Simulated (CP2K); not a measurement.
**C4H5N (3-butenenitrile) at GFN2-xTB**

What is the vertical ionisation energy of C4H5N (3-butenenitrile) at GFN2-xTB? 

The results are computed with CP2K 2026.2.

3 further runs of the same task are left out: 2 that didn't finish, 1 set aside as unsound or not needed.

**1. The structure to begin with**

The species is C4H5N (10 atoms), meant as a singlet with charge 0. SMILES: `C=CCC#N`. Geometry: relaxed at PBE0-D4/def2-TZVP. This is one conformer, not always the lowest.

Bond lengths: C1–C2 1.323 Å, C2–C3 1.502 Å, C3–C4 1.457 Å, C4–N5 1.149 Å, C1–H6 1.085 Å, C1–H7 1.084 Å, C2–H8 1.086 Å, C3–H9 1.094 Å, C3–H10 1.096 Å. Some angles: C1–C2–C3 123.6°, C2–C3–C4 112.3°, C3–C4–N5 179.2°, C1–C2–H8 120.4°, C3–C2–H8 116.0°, C2–C1–H6 121.7°, C2–C1–H7 121.2°, C2–C3–H9 110.6°, C2–C3–H10 110.3°, C4–C3–H9 108.7°.

**2. Energy and gradient at GFN2-xTB**

Input file molecule.pdb:

```
HETATM    1 C    MOL A   1      -1.072  -0.731   1.062  1.00  0.00           C
HETATM    2 C    MOL A   1      -0.203   0.178   0.652  1.00  0.00           C
HETATM    3 C    MOL A   1       0.774  -0.051  -0.465  1.00  0.00           C
HETATM    4 C    MOL A   1       0.651   0.946  -1.520  1.00  0.00           C
HETATM    5 N    MOL A   1       0.548   1.742  -2.342  1.00  0.00           N
HETATM    6 H    MOL A   1      -1.139  -1.708   0.594  1.00  0.00           H
HETATM    7 H    MOL A   1      -1.750  -0.530   1.883  1.00  0.00           H
HETATM    8 H    MOL A   1      -0.161   1.153   1.128  1.00  0.00           H
HETATM    9 H    MOL A   1       0.633  -1.044  -0.902  1.00  0.00           H
HETATM   10 H    MOL A   1       1.802  -0.007  -0.087  1.00  0.00           H
END
```

Input file calc.inp:

```
&FORCE_EVAL
 METHOD QS
 &DFT
  # Quickstep
  &QS
   METHOD XTB
   EPS_DEFAULT 1.0E-10
   &XTB
    GFN_TYPE TBLITE
    &TBLITE
     METHOD GFN2
    &END TBLITE
    CHECK_ATOMIC_CHARGES F
   &END XTB
  &END QS
  &POISSON
   PERIODIC NONE
   POISSON_SOLVER ANALYTIC
  &END POISSON
  &SCF
   SCF_GUESS ATOMIC
   EPS_SCF 1.0E-07
   MAX_SCF 150
   ADDED_MOS 2
   &DIAGONALIZATION
    ALGORITHM STANDARD
   &END DIAGONALIZATION
   &MIXING
    METHOD DIRECT_P_MIXING
    ALPHA 0.4
   &END MIXING
   &SMEAR ON
    METHOD FERMI_DIRAC
    ELECTRONIC_TEMPERATURE [K] 300
   &END SMEAR
  &END SCF
  &PRINT
   &MOMENTS
    PERIODIC F
    REFERENCE COM
    MAX_MOMENT 1
   &END MOMENTS
   &MO ON
    ENERGIES T
    OCCUPATION_NUMBERS T
    NDIGITS 6
    &EACH
     QS_SCF 0
    &END EACH
    ADD_LAST NUMERIC
   &END MO
   &HIRSHFELD OFF
   &END HIRSHFELD
  &END PRINT
 &END DFT
 &SUBSYS
  &CELL
   ABC 13.6 13.5 14.2
   PERIODIC NONE
  &END CELL
  &TOPOLOGY
   COORD_FILE_NAME molecule.pdb
   COORD_FILE_FORMAT PDB
   CONN_FILE_FORMAT OFF
   &CENTER_COORDINATES
   &END CENTER_COORDINATES
  &END TOPOLOGY
 &END SUBSYS
 # extra output
 &PRINT
  &FORCES ON
  &END FORCES
 &END PRINT
&END FORCE_EVAL

&GLOBAL
 PROJECT calc
 RUN_TYPE ENERGY_FORCE
 PRINT_LEVEL MEDIUM
&END GLOBAL
```

Launch:

```console
OMP_NUM_THREADS=1 cp2k.psmp -i calc.inp -o calc.out
```

What it wrote:

```text
CP2K| version string:                                       CP2K version 2026.2
[...]
 GLOBAL| Method name                                                        CP2K
[...]
 GLOBAL| Run type                                                   ENERGY_FORCE
[...]
                             - Atoms:                                         10
[...]
                             - Spherical basis functions:                     25
[...]
 Number of electrons:                                                         26
[...]
  *** SCF run converged in    16 steps ***
[...]
  Fermi energy:                                                -0.26251841971130
[...]
 TB_DIPOLE| Moment [Debye]          0.24193172      -1.73315692       1.81224762
 TB_DIPOLE| Derivative [a.u.]       0.00000000       0.00000000       0.00000000
[...]
 ENERGY| Total FORCE_EVAL ( QS ) energy [hartree]            -13.955799868580083
 FORCES| Atomic forces [hartree/bohr]
 FORCES|   Atom     x               y               z               |f|
 FORCES|      1  6.52702162E-04  1.12373995E-03 -7.90174704E-04   1.52091671E-03
 FORCES|      2 -3.53816430E-03 -1.44210047E-04  2.05205127E-03   4.09271518E-03
 FORCES|      3  1.77208873E-03  2.71288508E-03 -6.56053115E-03   7.31714513E-03
 FORCES|      4 -1.95413976E-03  5.20922482E-03 -3.18710683E-03   6.41189015E-03
 FORCES|      5  1.46050489E-03 -1.15347427E-02  1.16509966E-02   1.64599236E-02
 FORCES|      6 -2.70113288E-04  4.11227943E-03  2.92665529E-03   5.05461319E-03
 FORCES|      7  2.75127680E-03 -1.94333812E-03 -4.08045648E-03   5.29114469E-03
 FORCES|      8  7.99931982E-04 -2.13034052E-03 -1.79416236E-03   2.89780269E-03
 FORCES|      9 -1.65963440E-03  4.90377933E-04 -9.97064769E-04   1.99724686E-03
 FORCES|     10 -1.44528127E-05  2.10412417E-03  7.79793148E-04   2.24401978E-03
 FORCES| Sum     2.50647213E-16 -1.10154941E-16  1.00830802E-16
 FORCES| Total atomic force                                       2.91761867E-16
[...]
```

It took 0.3 s on 1 thread of Arm Neoverse V1, shared host.

**3. The doublet cation, same level**

molecule.pdb is that of step 2.

Input file gas.inp:

```
&GLOBAL
  PROJECT gas
  RUN_TYPE ENERGY_FORCE
  PRINT_LEVEL MEDIUM
&END GLOBAL

&FORCE_EVAL
  METHOD QS
  &DFT
    CHARGE 1
    MULTIPLICITY 2
    UKS T
    &QS
      METHOD XTB
      EPS_DEFAULT 1.0E-10
      &XTB
        GFN_TYPE TBLITE
        &TBLITE
          METHOD GFN2
        &END TBLITE
        CHECK_ATOMIC_CHARGES F
      &END XTB
    &END QS
    &POISSON
      PERIODIC NONE
      POISSON_SOLVER ANALYTIC
    &END POISSON
    &SCF
      SCF_GUESS ATOMIC
      EPS_SCF 1.0E-07
      MAX_SCF 150
      ADDED_MOS 4
      &DIAGONALIZATION
        ALGORITHM STANDARD
      &END DIAGONALIZATION
      &MIXING
        METHOD DIRECT_P_MIXING
        ALPHA 0.4
      &END MIXING
    &END SCF
    &PRINT
      &MOMENTS
        PERIODIC F
        REFERENCE COM
        MAX_MOMENT 1
      &END MOMENTS
      &MO ON
        ENERGIES T
        OCCUPATION_NUMBERS T
        NDIGITS 6
        &EACH
          QS_SCF 0
        &END EACH
        ADD_LAST NUMERIC
      &END MO
      &HIRSHFELD OFF
      &END HIRSHFELD
    &END PRINT
  &END DFT
  &SUBSYS
    &CELL
      ABC 13.6 13.5 14.2
      PERIODIC NONE
    &END CELL
    &TOPOLOGY
      COORD_FILE_NAME molecule.pdb
      COORD_FILE_FORMAT PDB
      CONN_FILE_FORMAT OFF
      &CENTER_COORDINATES
      &END CENTER_COORDINATES
    &END TOPOLOGY
  &END SUBSYS
  &PRINT
    &FORCES ON
    &END FORCES
  &END PRINT
&END FORCE_EVAL
```

Launch:

```console
OMP_NUM_THREADS=1 cp2k.psmp -i gas.inp -o gas.out
```

What it wrote:

```text
CP2K| version string:                                       CP2K version 2026.2
[...]
 GLOBAL| Method name                                                        CP2K
[...]
 GLOBAL| Run type                                                   ENERGY_FORCE
[...]
                             - Atoms:                                         10
[...]
                             - Spherical basis functions:                     25
[...]
 Number of electrons:                                                         13
[...]
  *** SCF run converged in    33 steps ***
[...]
  Fermi energy:                                                -0.65988673983716
[...]
 TB_DIPOLE| Moment [Debye]         -0.18189467      -2.35308737       2.74702703
 TB_DIPOLE| Derivative [a.u.]       0.00000000       0.00000000       0.00000000
[...]
 ENERGY| Total FORCE_EVAL ( QS ) energy [hartree]            -13.419630840272207
 FORCES| Atomic forces [hartree/bohr]
 FORCES|   Atom     x               y               z               |f|
 FORCES|      1 -2.59417664E-02 -2.84729117E-02  1.02137838E-02   3.98497594E-02
 FORCES|      2  3.44926252E-02  2.99713637E-02 -2.15047694E-02   5.05022667E-02
 FORCES|      3 -1.56142347E-02 -6.99993909E-04  2.93398918E-03   1.59029120E-02
 FORCES|      4  3.86052570E-03  1.97193169E-02 -1.00818382E-02   2.24810715E-02
 FORCES|      5  8.68982503E-04 -2.44220307E-02  2.13191795E-02   3.24298956E-02
 FORCES|      6 -2.41460734E-03  8.78074110E-04  1.00744811E-03   2.75976348E-03
 FORCES|      7  1.67568870E-03 -2.18474514E-03  4.03827422E-04   2.78282600E-03
 FORCES|      8  1.45787189E-04  1.17063364E-03 -1.16356152E-03   1.65695879E-03
 FORCES|      9 -8.32892900E-04 -1.75048821E-03 -2.65434474E-03   3.28686257E-03
 FORCES|     10  3.75989207E-03  5.79078140E-03 -4.73714165E-04   6.92057387E-03
 FORCES| Sum     9.10729825E-18 -3.46944695E-18 -1.08528637E-16
 FORCES| Total atomic force                                       1.08965339E-16
[...]
```

Run time: 0.38 s. Hardware: 1 thread of Arm Neoverse V1, shared host.

**4. Summary of results**

At GFN2-xTB:

```
                                                quantity         value
                             singlet C4H5N: total energy  -13.95580 Eh
singlet C4H5N: dipole moment (from atomic charges alone)        2.52 D
                              singlet C4H5N: HOMO energy     -11.39 eV
                              singlet C4H5N: LUMO energy      -6.25 eV
                            singlet C4H5N: HOMO–LUMO gap       5.14 eV
                 singlet C4H5N: largest force on an atom    0.846 eV/Å
                            doublet cation: total energy  -13.41963 Eh
      doublet cation: HOMO energy (highest over α and β)     -18.14 eV
       doublet cation: LUMO energy (lowest over α and β)     -17.79 eV
                doublet cation: largest force on an atom    2.597 eV/Å
      vertical ionisation energy (to the doublet cation)     14.590 eV
```

Removing an electron at fixed nuclei costs 14.59 eV (1408 kJ/mol). The largest force (singlet C4H5N) is 0.85 eV/Å: the shape isn't a stationary point for this species at this level. xTB total energies overstate such differences by several eV unless an empirical shift is taken off; none is applied here. The dipole (singlet C4H5N) comes from point charges on the atoms alone, without atomic dipoles, so it is partial.
